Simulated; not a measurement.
**What a trial cell of BeAl₃ relaxes into**

These are results of DFT PBE, scalar-relativistic, plane waves, PAW, not measurements.

BeAl₃ was placed on the Na3As structure type (P6_3/mmc, No. 194), with Be in place of As, Al in place of Na, at a guessed volume.

The final relaxation ran on this input, with the default PAW datasets:

```yaml
crystal:
  lattice:
    - [4.155354303, 0.0, 0.0]
    - [-2.0776771515, 3.5986423881, 0.0]
    - [0.0, 0.0, 8.2639140711]
  atoms:
    - { symbol: Be, position: [0.3333333333, 0.6666666667, 0.25] }
    - { symbol: Be, position: [0.6666666667, 0.3333333333, 0.75] }
    - { symbol: Al, position: [0.0, 0.0, 0.25] }
    - { symbol: Al, position: [0.0, 0.0, 0.75] }
    - { symbol: Al, position: [0.3333333333, 0.6666666667, 0.5777907436] }
    - { symbol: Al, position: [0.6666666667, 0.3333333333, 0.0777907436] }
    - { symbol: Al, position: [0.3333333333, 0.6666666667, 0.9222092564] }
    - { symbol: Al, position: [0.6666666667, 0.3333333333, 0.4222092564] }
basis:
  ecutwfc: 420
kpoints:
  mp_grid: { grid: [12, 12, 6] }
hamiltonian:
  xc: pbe
scf:
  occupations: { method: gaussian, width: 0.1 }
output:
  forces: true
  stress: true
  eigenvalues: true
relax:
  adjacent_minimum: "off"
  f_tol: 0.01
  max_steps: 80
  cell: { stress_tol: 0.05 }
```

Launched as:

```bash
dft run input.yaml --threads 1 --pin off --max-ram 2560MiB --backend cpu --events-out ev --progress --plain --runs-dir out
```

The run took 110 s on 1 thread of Intel(R) Xeon(R) Platinum 8259CL CPU @ 2.50GHz (Skylake/Cascade Lake) (shared host), peak memory 0.52 GiB.

End of the output:

```
SCF converged after 5 iterations
Free energy (F): -3408.686440 eV
Harris-Foulkes:  -3408.686440 eV  (|F-HF|=1.82e-12)
Internal energy: -3408.670355 eV  (E = F + TS)
E sigma→0 (E₀):  -3408.678397 eV
Entropy (-TS):   -0.016085 eV (-2.011 meV/atom)
Fermi energy:    7.301815 eV
--- Per-component energies (eV) ---
  E_band       = 65.588964
  E_kinetic    = 172.541312
  E_local      = 50.866857  (includes V_loc(G=0)·N_el)
  E_nonlocal   = 72.053867
  E_hartree    = 3.507887
  E_xc         = -275.419162
  E_vxc        = -211.982666  (∫ρ·V_xc dr)
  E_paw        = -2923.215732  (= ΣΔE_a)
  E_vpaw       = -24.906166  (= ΣTr[D̂ρ^β])
  E_aug_tail   = -0.000013  (compensation charges beyond the density's cutoff)
  E_ewald      = -509.005369
  E_smearing   = -0.016085  (= −TS)
  E_closure    = 0.000000  (closes the sum)
  Σ components = -3408.686440   (vs F -3408.686440, Δ=0.00e0)
--- Forces (eV/Å), atoms counted from 1 ---
  atom   1  Be     0.00000000     0.00000000     0.00000000
  atom   2  Be     0.00000000     0.00000000     0.00000000
  atom   3  Al     0.00000000     0.00000000     0.00000000
  atom   4  Al     0.00000000     0.00000000     0.00000000
  atom   5  Al     0.00000000     0.00000000    -0.00252786
  atom   6  Al     0.00000000     0.00000000    -0.00252786
  atom   7  Al     0.00000000     0.00000000     0.00252786
  atom   8  Al     0.00000000     0.00000000     0.00252786
  max |Σ_I F_I| component: 1.16e-17 eV/Å
--- Stress (GPa, compression-positive) ---
       -0.006441       0.000000       0.000000
        0.000000      -0.006441       0.000000
        0.000000       0.000000      -0.018151
  P = ⅓ Tr σ = -0.0103 GPa (-0.103 kbar)
--- Relaxed structure (7 steps of the walk, 7 accepted, 1 SCFs on fresh bases) ---
  F+E_penalty+E_count = -3408.68643996 eV   max|allowed force component| = 2.528e-3 eV/Å   (the final SCF, on the basis selected at the relaxed cell)
  cell:  # Å, volume = 122.0167 Å³
    - [4.284224, 0.000000, 0.000000]
    - [-2.142112, 3.710247, 0.000000]
    - [0.000000, 0.000000, 7.676166]
  atoms:
    - { symbol: Be, position: [0.333333, 0.666667, 0.25] }
    - { symbol: Be, position: [0.666667, 0.333333, 0.75] }
    - { symbol: Al, position: [0.000000, 0.000000, 0.25] }
    - { symbol: Al, position: [0.000000, 0.000000, 0.75] }
    - { symbol: Al, position: [0.333333, 0.666667, 0.575234] }
    - { symbol: Al, position: [0.666667, 0.333333, 0.075234] }
    - { symbol: Al, position: [0.333333, 0.666667, 0.924766] }
    - { symbol: Al, position: [0.666667, 0.333333, 0.424766] }
```

Total energies depend on the potentials used, so only differences within one code and one set of settings carry meaning.

The result has space group P6_3/mmc (No. 194). Be has 5 Al at 2.47–2.50 Å and 6 Al at 2.81 Å; around Al on Wyckoff site b (2 atoms of the primitive cell) lie 3 Be at 2.47 Å and 6 Al at 2.81 Å; Al on Wyckoff site f (4 atoms of the primitive cell) has 1 Be at 2.50 Å, 7 Al at 2.68–2.81 Å and 3 Be at 2.81 Å.

Against the elements it lies at 0.23 eV/atom. Energies over the elements count from the elements' standard structures at the same level, with no empirical corrections.

For metals, differences of a few meV/atom aren't resolved.

A structure relaxed within its symmetry needn't be a true minimum.